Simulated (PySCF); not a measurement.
**C4H10S (SMILES CC(C)(C)S) at 5 levels**

Aim: a comparison of 5 runs (HF/3-21G, HF/aug-cc-pVDZ, PBE/6-31G**, PBE0/def2-SVP, SVWN5/def2-SVP) of C4H10S. The job is set up through a Python script.

The calculation is run with PySCF 2.14.0.

**1. The structure to begin with**

The species is C4H10S (15 atoms), meant as a singlet with charge 0. As SMILES, `CC(C)(C)S`. Geometry: relaxed at PBE0-D4/def2-TZVP. This is one conformer, not always the lowest.

Bond lengths: C1–C2 1.521 Å, C2–C3 1.524 Å, C2–C4 1.521 Å, C2–S5 1.836 Å, C1–H6 1.091 Å, C1–H7 1.093 Å, C1–H8 1.095 Å, C3–H9 1.092 Å, C3–H10 1.092 Å, C3–H11 1.093 Å, C4–H12 1.095 Å, C4–H13 1.091 Å, C4–H14 1.093 Å, S5–H15 1.343 Å. Some angles: C1–C2–C3 110.4°, C1–C2–C4 110.7°, C1–C2–S5 110.1°, C3–C2–C4 110.4°, C3–C2–S5 105.1°, C4–C2–S5 110.1°, C2–C1–H6 111.0°, C2–C1–H7 111.2°, C2–C1–H8 110.0°, C2–C3–H9 111.2°.

**2. Energy and forces at HF/3-21G (run 1)**

File run.py:

```python
# CC(C)(C)S
from pyscf import gto

mol = gto.M(
    atom='''
C   -1.294560   0.271770   0.558460
C    0.117550   0.180400  -0.000410
C    1.065180  -0.394480   1.045110
C    0.142770  -0.669650  -1.261950
S    0.763880   1.861190  -0.359340
H   -1.320920   0.889740   1.457310
H   -1.980960   0.705210  -0.172720
H   -1.662210  -0.728010   0.812930
H    1.069950   0.214040   1.952100
H    2.086870  -0.453240   0.663460
H    0.743520  -1.404280   1.314200
H   -0.201170  -1.684750  -1.036700
H    1.151250  -0.729060  -1.674200
H   -0.514930  -0.255640  -2.029860
H   -0.166220   2.196760  -1.268390
''',
    verbose=4,
    spin=0,
    basis='3-21g',
    max_memory=1860,
)

mf = mol.RHF()
mf.conv_tol = 1e-10
mf.kernel()
if not mf.converged:
    mf = mf.newton().run(mf.mo_coeff, mf.mo_occ)

energy = mf.e_tot
print('E(%s) = %.9f' % ('HF', energy))
grad = mf.nuc_grad_method().kernel()
mf.analyze()
```

Launch:

```console
$ OMP_NUM_THREADS=1 python run.py
```

What it wrote:

```text
PySCF version 2.14.0

[... 87 lines left out ...]
Two-electron Coulomb Energy =          496.943540683187450
[... 8 lines left out ...]
MO #6   energy= -8.8972774768204   occ= 2
[... 6 lines left out ...]
MO #13  energy= -0.949133373600394 occ= 2
[... 6 lines left out ...]
MO #20  energy= -0.522519462642089 occ= 2
[... 6 lines left out ...]
MO #27  energy= 0.23258869080089   occ= 0
[... 6 lines left out ...]
MO #34  energy= 0.363342302577766  occ= 0
[... 6 lines left out ...]
MO #41  energy= 0.73993570829966   occ= 0
[... 6 lines left out ...]
MO #48  energy= 1.03488009198968   occ= 0
[... 6 lines left out ...]
MO #55  energy= 1.2713658173383    occ= 0
[... 6 lines left out ...]
MO #62  energy= 1.40555707088087   occ= 0
[... 6 lines left out ...]
MO #69  energy= 2.5264271658108    occ= 0
[... 48 lines left out ...]
pop of  4 S 4px           0.00365
pop of  4 S 4py           0.00793
pop of  4 S 4pz           0.00635
pop of  5 H 1s            0.89399
pop of  5 H 2s            0.00924
pop of  6 H 1s            0.90644
pop of  6 H 2s            0.00845
pop of  7 H 1s            0.90464
pop of  7 H 2s            0.00850
pop of  8 H 1s            0.89580
pop of  8 H 2s            0.00899
pop of  9 H 1s            0.89580
pop of  9 H 2s            0.00899
pop of  10 H 1s           0.90255
pop of  10 H 2s           0.00857
pop of  11 H 1s           0.90462
pop of  11 H 2s           0.00850
pop of  12 H 1s           0.89399
pop of  12 H 2s           0.00924
pop of  13 H 1s           0.90645
pop of  13 H 2s           0.00845
pop of  14 H 1s           0.94128
pop of  14 H 2s           0.00557
 ** Mulliken atomic charges  **
charge of    0C =     -0.25609
charge of    1C =     -0.00712
charge of    2C =     -0.25676
charge of    3C =     -0.25610
charge of    4S =     -0.09389
charge of    5H =      0.09677
charge of    6H =      0.08511
charge of    7H =      0.08687
charge of    8H =      0.09521
charge of    9H =      0.09520
charge of   10H =      0.08888
charge of   11H =      0.08688
charge of   12H =      0.09678
charge of   13H =      0.08510
charge of   14H =      0.05315
Dipole moment(X, Y, Z, Debye): -1.39534, -1.68204, -0.23275
```

It took 5.4 s on 1 thread of Intel Xeon at 2.70GHz, shared host; peak memory 0.14 GiB.

**3. Energy and forces at HF/aug-cc-pVDZ (run 2)**

File calc.py:

```python
# CC(C)(C)S
import pyscf.grad
from pyscf import gto

mol = gto.M(
    atom='''
C     -2.446364     0.513571     1.055336
C      0.222137     0.340907    -0.000775
C      2.012898    -0.745459     1.974972
C      0.269796    -1.265455    -2.384740
S      1.443524     3.517139    -0.679054
H     -2.496177     1.681365     2.753917
H     -3.743472     1.332654    -0.326393
H     -3.141122    -1.375740     1.536215
H      2.021912     0.404477     3.688934
H      3.943613    -0.856499     1.253758
H      1.405049    -2.653705     2.483478
H     -0.380156    -3.183716    -1.959079
H      2.175547    -1.377724    -3.163779
H     -0.973077    -0.483090    -3.835879
H     -0.314110     4.151275    -2.396910
''',
    max_memory=1860,
    unit='bohr',
    verbose=4,
    spin=0,
    basis='aug-cc-pvdz',
    charge=0,
)

mf = mol.RHF()
mf.conv_tol = 1e-10
mf.kernel()
if not mf.converged:
    mf = mf.newton().run(mf.mo_coeff, mf.mo_occ)

e_final = mf.e_tot
print(f'total energy: {e_final:.8f} hartree')
grad = mf.Gradients().kernel()
mf.analyze()
```

Launch:

```console
$ OMP_NUM_THREADS=1 python calc.py
```

What it wrote:

```text
PySCF version 2.14.0

[... 90 lines left out ...]
DFT Exchange-Correlation Energy =      -49.394489374902093
[... 20 lines left out ...]
MO #19  energy= -0.550551428997502 occ= 2
[... 18 lines left out ...]
MO #38  energy= 0.138288847534854  occ= 0
[... 18 lines left out ...]
MO #57  energy= 0.300940262075806  occ= 0
[... 18 lines left out ...]
MO #76  energy= 0.484901374465252  occ= 0
[... 18 lines left out ...]
MO #95  energy= 0.655378615899346  occ= 0
[... 18 lines left out ...]
MO #114 energy= 0.856727924426442  occ= 0
[... 18 lines left out ...]
MO #133 energy= 1.23688150803515   occ= 0
[... 18 lines left out ...]
MO #152 energy= 1.68285704352492   occ= 0
[... 18 lines left out ...]
MO #171 energy= 2.14596794377949   occ= 0
[... 18 lines left out ...]
MO #190 energy= 2.59852109895887   occ= 0
[... 18 lines left out ...]
MO #209 energy= 3.46474751016779   occ= 0
[... 188 lines left out ...]
pop of  12 H 2py          0.00036
pop of  12 H 2pz          0.00075
pop of  12 H 3px          0.00020
pop of  12 H 3py          0.00077
pop of  12 H 3pz          0.00053
pop of  13 H 1s           0.90858
pop of  13 H 2s           0.00348
pop of  13 H 3s           0.00168
pop of  13 H 2px          0.00065
pop of  13 H 2py          0.00028
pop of  13 H 2pz          0.00149
pop of  13 H 3px          0.00040
pop of  13 H 3py          0.00056
pop of  13 H 3pz          0.00034
pop of  14 H 1s           0.92363
pop of  14 H 2s           0.00502
pop of  14 H 3s           0.00224
pop of  14 H 2px          0.00252
pop of  14 H 2py          0.00118
pop of  14 H 2pz          0.00333
pop of  14 H 3px          0.00126
pop of  14 H 3py          0.00044
pop of  14 H 3pz          0.00069
 ** Mulliken atomic charges  **
charge of    0C =     -0.25582
charge of    1C =      0.04947
charge of    2C =     -0.25999
charge of    3C =     -0.25582
charge of    4S =     -0.11185
charge of    5H =      0.09163
charge of    6H =      0.08254
charge of    7H =      0.08065
charge of    8H =      0.08959
charge of    9H =      0.08959
charge of   10H =      0.08546
charge of   11H =      0.08066
charge of   12H =      0.09163
charge of   13H =      0.08253
charge of   14H =      0.05970
Dipole moment(X, Y, Z, Debye): -1.10918, -1.49108, -0.10535
```

Run time: 4.3 min. Hardware: 1 thread of Intel Xeon at 2.70GHz, shared host; peak memory 0.13 GiB.

Run 3 isn't shown in full; the table further down has it.

**4. Energy and forces at PBE0/def2-SVP (run 4)**

File job.py:

```python
import pyscf.grad
from pyscf import gto, dft

mol = gto.M(
    atom='''
C     -1.294560     0.271770     0.558460
C      0.117550     0.180400    -0.000410
C      1.065180    -0.394480     1.045110
C      0.142770    -0.669650    -1.261950
S      0.763880     1.861190    -0.359340
H     -1.320920     0.889740     1.457310
H     -1.980960     0.705210    -0.172720
H     -1.662210    -0.728010     0.812930
H      1.069950     0.214040     1.952100
H      2.086870    -0.453240     0.663460
H      0.743520    -1.404280     1.314200
H     -0.201170    -1.684750    -1.036700
H      1.151250    -0.729060    -1.674200
H     -0.514930    -0.255640    -2.029860
H     -0.166220     2.196760    -1.268390
''',
    basis='def2-svp',
    verbose=4,
    max_memory=1860,
    charge=0,
)

mf = dft.RKS(mol, xc='pbe0')
mf.conv_tol = 1e-10
mf.grids.level = 5
mf.kernel()
if not mf.converged:
    mf = mf.newton().run(mf.mo_coeff, mf.mo_occ)

energy = mf.e_tot
print(f'total energy: {energy:.8f} hartree')
grad = mf.Gradients().kernel()
mf.analyze()
```

Launch:

```console
$ OMP_NUM_THREADS=1 python job.py
```

What it wrote:

```text
PySCF version 2.14.0

[... 108 lines left out ...]
MO #4   energy= -10.2281596594947  occ= 2
[... 11 lines left out ...]
MO #16  energy= -0.462282265765828 occ= 2
[... 11 lines left out ...]
MO #28  energy= 0.0869434207236748 occ= 0
[... 11 lines left out ...]
MO #40  energy= 0.341476232299002  occ= 0
[... 11 lines left out ...]
MO #52  energy= 0.647467948962856  occ= 0
[... 11 lines left out ...]
MO #64  energy= 0.772072171075412  occ= 0
[... 11 lines left out ...]
MO #76  energy= 1.20353336651522   occ= 0
[... 11 lines left out ...]
MO #88  energy= 1.74828823577765   occ= 0
[... 11 lines left out ...]
MO #100 energy= 2.01516393148227   occ= 0
[... 11 lines left out ...]
MO #112 energy= 2.5668964875392    occ= 0
[... 11 lines left out ...]
MO #124 energy= 3.08357082237524   occ= 0
[... 103 lines left out ...]
pop of  10 H 2px          0.00010
pop of  10 H 2py          0.00094
pop of  10 H 2pz          0.00016
pop of  11 H 1s           0.89693
pop of  11 H 2s           0.00672
pop of  11 H 2px          0.00015
pop of  11 H 2py          0.00099
pop of  11 H 2pz          0.00008
pop of  12 H 1s           0.88608
pop of  12 H 2s           0.00798
pop of  12 H 2px          0.00092
pop of  12 H 2py          0.00007
pop of  12 H 2pz          0.00023
pop of  13 H 1s           0.89564
pop of  13 H 2s           0.00684
pop of  13 H 2px          0.00038
pop of  13 H 2py          0.00015
pop of  13 H 2pz          0.00066
pop of  14 H 1s           0.91292
pop of  14 H 2s           0.00844
pop of  14 H 2px          0.00262
pop of  14 H 2py          0.00072
pop of  14 H 2pz          0.00276
 ** Mulliken atomic charges  **
charge of    0C =     -0.29728
charge of    1C =      0.04186
charge of    2C =     -0.29963
charge of    3C =     -0.29728
charge of    4S =     -0.11986
charge of    5H =      0.10471
charge of    6H =      0.09634
charge of    7H =      0.09512
charge of    8H =      0.10346
charge of    9H =      0.10346
charge of   10H =      0.10036
charge of   11H =      0.09513
charge of   12H =      0.10471
charge of   13H =      0.09633
charge of   14H =      0.07254
Dipole moment(X, Y, Z, Debye): -1.04361, -1.21439, -0.19669
```

Run time: 83 s. Hardware: 1 thread of Intel Xeon at 2.70GHz, shared host; peak memory 1.3 GiB.

**5. Energy and gradient at SVWN5/def2-SVP (run 5)**

File run.py:

```python
import pyscf.grad
from pyscf import gto, dft

system = gto.M(
    atom='''
C       -1.294560       0.271770       0.558460
C        0.117550       0.180400      -0.000410
C        1.065180      -0.394480       1.045110
C        0.142770      -0.669650      -1.261950
S        0.763880       1.861190      -0.359340
H       -1.320920       0.889740       1.457310
H       -1.980960       0.705210      -0.172720
H       -1.662210      -0.728010       0.812930
H        1.069950       0.214040       1.952100
H        2.086870      -0.453240       0.663460
H        0.743520      -1.404280       1.314200
H       -0.201170      -1.684750      -1.036700
H        1.151250      -0.729060      -1.674200
H       -0.514930      -0.255640      -2.029860
H       -0.166220       2.196760      -1.268390
''',
    basis='def2-svp',
    verbose=4,
    max_memory=1860,
    spin=0,
)

ks = dft.RKS(system, xc='svwn')
ks.grids.level = 5
ks.conv_tol = 1e-10
ks.kernel()
if not ks.converged:
    ks = ks.newton().run(ks.mo_coeff, ks.mo_occ)

etot = ks.e_tot
print('E = %.10f Eh' % etot)
grad = ks.Gradients().kernel()
ks.analyze()
```

Launch:

```console
$ OMP_NUM_THREADS=1 python run.py
```

What it wrote:

```text
PySCF version 2.14.0

[... 113 lines left out ...]
MO #4   energy= -9.77913444155823  occ= 2
[... 11 lines left out ...]
MO #16  energy= -0.403129245005243 occ= 2
[... 11 lines left out ...]
MO #28  energy= 0.046719712895348  occ= 0
[... 11 lines left out ...]
MO #40  energy= 0.291451470918948  occ= 0
[... 11 lines left out ...]
MO #52  energy= 0.576964399673997  occ= 0
[... 11 lines left out ...]
MO #64  energy= 0.702038864828968  occ= 0
[... 11 lines left out ...]
MO #76  energy= 1.12633316235537   occ= 0
[... 11 lines left out ...]
MO #88  energy= 1.67006589971504   occ= 0
[... 11 lines left out ...]
MO #100 energy= 1.93293833905562   occ= 0
[... 11 lines left out ...]
MO #112 energy= 2.47508759025418   occ= 0
[... 11 lines left out ...]
MO #124 energy= 2.97935566211507   occ= 0
[... 103 lines left out ...]
pop of  10 H 2px          0.00009
pop of  10 H 2py          0.00066
pop of  10 H 2pz          0.00013
pop of  11 H 1s           0.88650
pop of  11 H 2s           0.00530
pop of  11 H 2px          0.00012
pop of  11 H 2py          0.00070
pop of  11 H 2pz          0.00008
pop of  12 H 1s           0.87623
pop of  12 H 2s           0.00663
pop of  12 H 2px          0.00065
pop of  12 H 2py          0.00009
pop of  12 H 2pz          0.00017
pop of  13 H 1s           0.88564
pop of  13 H 2s           0.00539
pop of  13 H 2px          0.00028
pop of  13 H 2py          0.00014
pop of  13 H 2pz          0.00046
pop of  14 H 1s           0.90031
pop of  14 H 2s           0.00694
pop of  14 H 2px          0.00227
pop of  14 H 2py          0.00072
pop of  14 H 2pz          0.00240
 ** Mulliken atomic charges  **
charge of    0C =     -0.33534
charge of    1C =      0.04437
charge of    2C =     -0.33713
charge of    3C =     -0.33534
charge of    4S =     -0.13050
charge of    5H =      0.11623
charge of    6H =      0.10808
charge of    7H =      0.10729
charge of    8H =      0.11519
charge of    9H =      0.11519
charge of   10H =      0.11298
charge of   11H =      0.10730
charge of   12H =      0.11623
charge of   13H =      0.10808
charge of   14H =      0.08736
Dipole moment(X, Y, Z, Debye): -1.00197, -1.13367, -0.20555
```

Run time: 43 s. Hardware: 1 thread of Intel Xeon at 2.70GHz, shared host; peak memory 0.77 GiB.

**6. All runs side by side**

```
run                              level  integration grid  energy (Eh)  dipole moment (D)  HOMO energy (eV)  LUMO energy (eV)  wall time
  1                           HF/3-21G                 –  -551.991552               2.20             -9.62              5.10      5.4 s
  2                     HF/aug-cc-pVDZ                 –  -554.848763               1.86             -9.57              0.95    4.3 min
  3  PBE/6-31G** (spherical functions)                 5  -556.222854               1.80             -5.28             -0.01       83 s
  4                      PBE0/def2-SVP                 5  -556.069177               1.61             -6.53              0.90       83 s
  5                     SVWN5/def2-SVP                 5  -553.521286               1.53             -5.30             -0.22       43 s
```

**7. Summary of results**

| quantity | value |
| --- | --- |
| run 5: total energy | -553.52129 Eh |
| run 5: dipole moment | 1.53 D |
| run 5: HOMO energy | -5.30 eV |
| run 5: LUMO energy | -0.22 eV |
| run 5: HOMO–LUMO gap | 5.07 eV |
| run 5: largest force on an atom | 0.814 eV/Å |

What this shows: The dipole moment (its size) runs from 1.53 D (SVWN5/def2-SVP) to 2.20 D (HF/3-21G). The two ends differ in method and basis. The HOMO–LUMO gap runs from 5.07 eV (SVWN5/def2-SVP) to 14.72 eV (HF/3-21G). Totals of different functionals can't be ranked against each other. All runs together took 7.9 min, the longest 4.3 min.
